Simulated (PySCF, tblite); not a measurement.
# C₂H₃F₃O: deprotonation, part 2 of 2

tblite 0.8.0 and PySCF 2.14.0. Atoms count from 0. Earlier steps stand in the parts before.

## (8) Vibrational analysis with GFN2-xTB

The job: settings as JSON, then the geometry in Å.

```
{"job": {"kind": "ir", "xc": "GFN2-xTB", "basis": "xTB"}, "charge": -1, "multiplicity": 1}
O      0.157058     1.629558    -0.217263
C      0.624749     0.459794     0.021416
C     -0.452998    -0.683943     0.182360
F     -1.267032    -0.851905    -0.881707
F      0.119828    -1.918896     0.368505
F     -1.276118    -0.537568     1.244824
H      1.214974     0.328844     0.996071
H      1.301205     0.001435    -0.783232
```

What it wrote:

```text
mode    cm-1     km/mol
  1      86.7     13.25
  2     176.0     10.35
  3     268.9      0.36
  4     368.6      6.57
  5     461.6     11.32
  6     462.2     25.13
  7     602.0     43.96
  8     679.2     33.65
  9     937.1    206.23
 10     977.7    241.18
 11    1077.7     98.63
 12    1114.2    104.24
 13    1262.6     16.66
 14    1285.3    526.41
 15    1342.8     80.62
 16    1486.8    108.05
 17    2206.6    530.82
 18    2388.3    419.26
ZPE 102.784  H(298)-E 120.910  G(298)-E 24.550 kJ/mol  S 323.19 J/(mol K)
```

The strongest bands and the atoms that carry them (share of the mass-weighted mode):

```csv
cm⁻¹,km/mol,atoms
937,206.2,"C1 22 %, H7 19 %, H6 19 %, C2 17 %"
978,241.2,"C2 77 %, F4 18 %"
1078,98.6,"C2 53 %, C1 17 %"
1114,104.2,"C2 68 %, F3 13 %, F5 10 %"
1285,526.4,"C1 54 %, O0 42 %"
1487,108.0,"H7 47 %, H6 46 %"
2207,530.8,"H6 47 %, H7 47 %"
2388,419.3,"H7 49 %, H6 49 %"
```

## (9) Relaxing the molecule at PBE0-D3(BJ)/ma-def2-SVP

This step treats C2H2F3O−, `[O-]CC(F)(F)F`.

Settings changed since step 8:

```diff
@@ -1,2 +1,2 @@
-{"job": {"kind": "ir", "xc": "GFN2-xTB", "basis": "xTB"}, "charge": -1, "multiplicity": 1}
+{"job": {"xc": "PBE0", "basis": "ma-def2-SVP", "d3": "d3bj", "grid": 1, "kind": "geom"}, "charge": -1, "multiplicity": 1}
 O      0.157058     1.629558    -0.217263
```

What it wrote:

```text
step   0  E = -451.42081724  max force = 0.025157
step   1  E = -451.42047113  max force = 0.024027
step   2  E = -451.42208559  max force = 0.007832
step   3  E = -451.42236445  max force = 0.003013
step   4  E = -451.42241032  max force = 0.000657
step   5  E = -451.42238593  max force = 0.000687
step   6  E = -451.42241576  max force = 0.000338
optimisation converged
```

Run time: 27 s. Hardware: 1 thread of Intel Xeon Platinum 8488C, shared host; peak memory 0.49 GiB.

Relaxation path: (the energy doesn't fall at every step)

```csv
step,energy from step 0 (eV),largest force component (eV/Å)
0,0.0000,1.2936
1,0.0094,1.2355
2,-0.0345,0.4027
3,-0.0421,0.1549
4,-0.0433,0.0338
5,-0.0427,0.0353
6,-0.0435,0.0174
```

Distances of close pairs at the start and the end, largest changes first:

```csv
bond,before (Å),after (Å),change (Å)
C1–C2,1.580,1.538,-0.042
O0–C1,1.282,1.310,+0.028
C2–F4,1.374,1.368,-0.006
C1–H6,1.147,1.143,-0.004
C1–H7,1.147,1.143,-0.004
C2–F5,1.352,1.349,-0.003
C2–F3,1.350,1.349,-0.001
```

The next job starts from the end point, and lists it.

```csv
at the end point,value
point group (found at 0.08 Å tolerance),Cs
"rotational constants (GHz, main isotopes)","5.373, 2.849, 2.805"
```

## (10) Harmonic vibrations (C₂H₂F₃O−): PBE0-D3(BJ)/ma-def2-SVP

The job: settings as JSON, then the geometry in Å.

```
{"job": {"xc": "PBE0", "basis": "ma-def2-SVP", "d3": "d3bj", "grid": 2, "kind": "hessian"}, "charge": -1, "multiplicity": 1}
O     -0.409890     1.081145    -1.150081
C      0.173293    -0.000423    -0.695752
C     -0.077004    -0.315812     0.788212
F     -1.377981    -0.511035     1.088772
F      0.561893    -1.455891     1.193420
F      0.353587     0.648035     1.628387
H      1.315022    -0.028002    -0.735590
H     -0.122028    -0.991652    -1.182649
```

What it wrote:

```text
coarse grid: 7760 points
cycle   1  E = -451.0848931242  dE =  8.536e-01  |g| = 1.159e+00  |ddm| = 3.061e+00
cycle   2  E = -447.7734572325  dE =  3.311e+00  |g| = 3.189e+00  |ddm| = 1.523e+02
cycle   3  E = -451.2449966492  dE = -3.472e+00  |g| = 7.295e-01  |ddm| = 1.521e+02
cycle   4  E = -451.3510555835  dE = -1.061e-01  |g| = 1.565e-01  |ddm| = 9.761e-01
cycle   5  E = -451.3557652292  dE = -4.710e-03  |g| = 3.615e-02  |ddm| = 3.477e-01
cycle   6  E = -451.3559014873  dE = -1.363e-04  |g| = 2.111e-02  |ddm| = 6.936e-02
cycle   7  E = -451.3559739576  dE = -7.247e-05  |g| = 5.276e-03  |ddm| = 2.131e-02
cycle   8  E = -451.3559784624  dE = -4.505e-06  |g| = 1.308e-03  |ddm| = 6.515e-03
final grid: 79184 points
cycle   9  E = -451.4223930120  dE = -1.991e-05  |g| = 9.084e-03  |ddm| = 3.519e-02
cycle  10  E = -451.4223654042  dE =  2.761e-05  |g| = 1.525e-02  |ddm| = 2.476e-02
cycle  11  E = -451.4224071251  dE = -4.172e-05  |g| = 1.340e-03  |ddm| = 2.018e-02
cycle  12  E = -451.4224074695  dE = -3.445e-07  |g| = 2.010e-04  |ddm| = 2.137e-03
cycle  13  E = -451.4224074764  dE = -6.847e-09  |g| = 4.649e-05  |ddm| = 3.671e-04
cycle  14  E = -451.4224074768  dE = -3.741e-10  |g| = 1.786e-05  |ddm| = 8.785e-05
cycle  15  E = -451.4224074768  dE = -6.526e-11  |g| = 3.522e-06  |ddm| = 3.145e-05
converged SCF energy = -451.4224074768

mode    cm-1
  1     136.7
  2     229.8
  3     345.3
  4     420.2
  5     532.9
  6     538.0
  7     672.0
  8     804.3
  9     968.9
 10    1100.2
 11    1167.1
 12    1256.8
 13    1274.9
 14    1292.5
 15    1402.3
 16    1446.6
 17    2602.4
 18    2644.8
ZPE 112.662  H(298)-E 129.339  G(298)-E 35.879 kJ/mol  S 313.47 J/(mol K)
```

It took 2.2 min on 1 thread of Intel Xeon Platinum 8488C, shared host; peak memory 1.7 GiB.

Zero-point energy 112.66 kJ/mol (xTB gave 102.78).

## (11) Single point (C2H2F3O−): wB97X-D3(BJ)/ma-def2-TZVP

Geometry: PBE0-D3(BJ)/ma-def2-SVP.

Settings changed since step 10:

```diff
@@ -1,2 +1,2 @@
-{"job": {"xc": "PBE0", "basis": "ma-def2-SVP", "d3": "d3bj", "grid": 2, "kind": "hessian"}, "charge": -1, "multiplicity": 1}
+{"job": {"kind": "sp", "xc": "wB97X", "basis": "ma-def2-TZVP", "d3": "d3bj", "grid": 2}, "charge": -1, "multiplicity": 1}
 O     -0.409890     1.081145    -1.150081
```

What it wrote:

```text
coarse grid: 7760 points
cycle   1  E = -452.1133626055  dE =  9.669e-01  |g| = 1.332e+00  |ddm| = 2.039e+00
cycle   2  E = -451.8469263147  dE =  2.664e-01  |g| = 1.865e+00  |ddm| = 4.296e+00
cycle   3  E = -452.4379180619  dE = -5.910e-01  |g| = 1.635e-01  |ddm| = 3.365e+00
cycle   4  E = -452.4413405115  dE = -3.422e-03  |g| = 8.795e-02  |ddm| = 1.896e-01
cycle   5  E = -452.4425460526  dE = -1.206e-03  |g| = 9.209e-03  |ddm| = 1.189e-01
cycle   6  E = -452.4425689474  dE = -2.289e-05  |g| = 3.334e-03  |ddm| = 3.656e-02
cycle   7  E = -452.4425719396  dE = -2.992e-06  |g| = 1.077e-03  |ddm| = 1.350e-02
final grid: 79184 points
cycle   8  E = -452.4517739002  dE = -7.457e-05  |g| = 7.418e-03  |ddm| = 3.844e-02
cycle   9  E = -452.4517733508  dE =  5.494e-07  |g| = 7.404e-03  |ddm| = 7.373e-03
cycle  10  E = -452.4517807686  dE = -7.418e-06  |g| = 7.413e-04  |ddm| = 5.392e-03
cycle  11  E = -452.4517808505  dE = -8.184e-08  |g| = 3.558e-04  |ddm| = 7.404e-04
cycle  12  E = -452.4517808710  dE = -2.052e-08  |g| = 7.525e-05  |ddm| = 6.374e-04
cycle  13  E = -452.4517808724  dE = -1.382e-09  |g| = 2.179e-05  |ddm| = 1.867e-04
converged SCF energy = -452.4517808724
```

Wall time 11 s (1 thread of Intel Xeon Platinum 8488C, shared host); peak memory 0.7 GiB.

## (12) Single point (C₂H₃F₃O): wB97X-D3(BJ)/ma-def2-TZVP in toluene

Geometry: PBE0-D3(BJ)/ma-def2-SVP.

The job: settings as JSON, then the geometry in Å.

```
{"job": {"kind": "sp", "xc": "wB97X", "basis": "ma-def2-TZVP", "d3": "d3bj", "grid": 2, "solvent": "toluene"}, "charge": 0, "multiplicity": 1}
O      0.085431     1.602917    -0.190345
C      0.623334     0.343068     0.038301
C     -0.446589    -0.722533     0.204324
F     -1.231745    -0.775093    -0.886513
F      0.109620    -1.928482     0.361729
F     -1.237369    -0.495492     1.251234
H     -0.382377     1.605504    -1.032643
H      1.204443     0.383191     0.970982
H      1.296427     0.000918    -0.769607
```

What it wrote:

```text
final grid: 84552 points
cycle   1  E = -453.0466723469  dE = -1.950e-04  |g| = 9.320e-03  |ddm| = 9.929e-02
cycle   2  E = -453.0466837942  dE = -1.145e-05  |g| = 8.625e-03  |ddm| = 1.748e-02
cycle   3  E = -453.0466951064  dE = -1.131e-05  |g| = 1.226e-03  |ddm| = 6.057e-03
cycle   4  E = -453.0466957477  dE = -6.413e-07  |g| = 3.333e-04  |ddm| = 3.360e-03
cycle   5  E = -453.0466958157  dE = -6.798e-08  |g| = 1.003e-04  |ddm| = 1.209e-03
cycle   6  E = -453.0466958180  dE = -2.329e-09  |g| = 4.459e-05  |ddm| = 1.346e-04
converged SCF energy = -453.0466958180
```

Run time: 10 s. Hardware: 1 thread of Intel Xeon Platinum 8488C, shared host; peak memory 0.79 GiB.

## (13) Single point (C₂H₂F₃O−): wB97X-D3(BJ)/ma-def2-TZVP in toluene

Geometry: PBE0-D3(BJ)/ma-def2-SVP.

The job: settings as JSON, then the geometry in Å.

```
{"job": {"kind": "sp", "xc": "wB97X", "basis": "ma-def2-TZVP", "d3": "d3bj", "grid": 2, "solvent": "toluene"}, "charge": -1, "multiplicity": 1}
O     -0.409890     1.081145    -1.150081
C      0.173293    -0.000423    -0.695752
C     -0.077004    -0.315812     0.788212
F     -1.377981    -0.511035     1.088772
F      0.561893    -1.455891     1.193420
F      0.353587     0.648035     1.628387
H      1.315022    -0.028002    -0.735590
H     -0.122028    -0.991652    -1.182649
```

What it wrote:

```text
final grid: 79184 points
cycle   1  E = -452.5087482149  dE = -7.390e-04  |g| = 2.563e-02  |ddm| = 3.447e-01
cycle   2  E = -452.5087598853  dE = -1.167e-05  |g| = 3.031e-02  |ddm| = 9.062e-02
cycle   3  E = -452.5089114427  dE = -1.516e-04  |g| = 2.426e-03  |ddm| = 3.116e-02
cycle   4  E = -452.5089163611  dE = -4.918e-06  |g| = 1.334e-03  |ddm| = 2.776e-02
cycle   5  E = -452.5089172959  dE = -9.348e-07  |g| = 4.848e-04  |ddm| = 9.959e-03
cycle   6  E = -452.5089174224  dE = -1.265e-07  |g| = 1.799e-04  |ddm| = 2.746e-03
cycle   7  E = -452.5089174433  dE = -2.088e-08  |g| = 6.106e-05  |ddm| = 7.481e-04
cycle   8  E = -452.5089174463  dE = -3.057e-09  |g| = 1.383e-05  |ddm| = 2.871e-04
converged SCF energy = -452.5089174463
```

Run time: 11 s. Hardware: 1 thread of Intel Xeon Platinum 8488C, shared host; peak memory 0.76 GiB.

## (14) Deprotonation: wB97X-D3(BJ)/ma-def2-TZVP

This step combines the energies above: geometries from PBE0-D3(BJ)/ma-def2-SVP, zero-point and thermal terms from PBE0-D3(BJ)/ma-def2-SVP.

The job: settings as JSON, then the geometry in Å.

```
{"job": {"kind": "ac", "geom": {"xc": "PBE0", "basis": "ma-def2-SVP", "d3": "d3bj", "grid": 1}, "hess": 1, "level": {"xc": "wB97X", "basis": "ma-def2-TZVP", "d3": "d3bj", "solvents": ["toluene"]}}, "charge": 0, "multiplicity": 1}
O      0.085431     1.602917    -0.190345
C      0.623334     0.343068     0.038301
C     -0.446589    -0.722533     0.204324
F     -1.231745    -0.775093    -0.886513
F      0.109620    -1.928482     0.361729
F     -1.237369    -0.495492     1.251234
H     -0.382377     1.605504    -1.032643
H      1.204443     0.383191     0.970982
H      1.296427     0.000918    -0.769607
```

Output (the driver's rows laid out field by field):

```text
deprotonation site by site, wB97X-D3(BJ)/ma-def2-TZVP // PBE0-D3(BJ)/ma-def2-SVP

row 1
  formula                 C2H2F3O
  charge                  -1
  multiplicity            1
  smiles                  [O-]CC(F)(F)F
  kept                    yes
  pieces                  1
  point_group             Cs
  atom                    0
  element                 O
  electronic              1550.69
  enthalpy                1515.75
  free_energy             1484.94
  solution                toluene 1346.18
  share_gas               1.0
  share_solution          toluene 1.0
```

Run time: 6.6 min. Hardware: 1 thread of Intel Xeon Platinum 8488C, shared host; peak memory 0.76 GiB.

Energy needed to remove a proton (kJ/mol, gas phase, 298 K for the thermal columns):

```csv
site,product,electronic,enthalpy,free energy
O0,[O-]CC(F)(F)F,1550.7,1515.8,1484.9
```

Free energies in a continuum (kJ/mol, same sign; the bare proton is left unsolvated, so these are no solution acidities or basicities): toluene: O0 1346.2.

## (15) Summary of results

The summary covers parts 1 to 2.

| quantity | value |
| --- | --- |
| strongest single infrared mode (GFN2-xTB) | 1088 cm⁻¹, 369 km/mol |
| zero-point energy (GFN2-xTB) | 33.9 kcal/mol |
| point group | C1 |
| rotational constants (main isotopes) | 5.34, 2.84, 2.80 GHz |
| ΔH of deprotonation, O0 (wB97X-D3(BJ)/ma-def2-TZVP) | 1515.8 kJ/mol |

**Reading.** No mode is imaginary among the 21: a minimum at this level. The strongest single mode, at 1088 cm⁻¹, moves mainly C2. Unscaled tight-binding wavenumbers are off by several per cent, some by more. Its intensities can rank the bands wrongly. Over 8 steps the energy fell by 0.011 eV; of the close pairs, C1–C2 changed most, 1.532 to 1.519 Å (PBE0/ma-def2-SVP). The ΔH of deprotonation at O0 is 1515.8 kJ/mol at wB97X-D3(BJ)/ma-def2-TZVP; zero-point and thermal terms move it by -34.9 kJ/mol from the electronic value.
